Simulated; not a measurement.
in.yaml

```yaml
crystal:
  periodic: [false, false, false]
  atoms:
    - {symbol: B, position_ang: [0.000000, -0.052792, 0.646490]}
    - {symbol: B, position_ang: [0.000000, -0.052792, -0.938592]}
    - {symbol: H, position_ang: [0.000000, 2.233131, 1.908186]}
    - {symbol: H, position_ang: [0.000000, -1.100660, 1.224852]}
basis:
  gaussian: {orbitals: 6-31G}
magnetization: {spin_polarized: false, initial_magnetization: 3}
hamiltonian: {xc: hf}
scf: {lower_state_search: light}
output: {orbitals: {seedname: orbitals}}
```

```sh
$ dft run in.yaml --threads 1 --pin off --events-out ev --progress --plain --max-ram 2393MiB
```

(1) How does this run end?

Results:

(1) Refused. The input was made wrong on purpose (multiplicity of wrong parity), so the run isn't a sound calculation of what was asked.
```
Error: a molecule whose nuclei and cores have a total charge of 12 cannot have a net charge of 0 together with 3 unpaired electrons
```

Run time: the run behind this (4 atoms in its input) lasted 0.03 s of wall time on one thread of Intel Xeon 6975P-C. The host was shared, so the time is rough. The program was a development build.
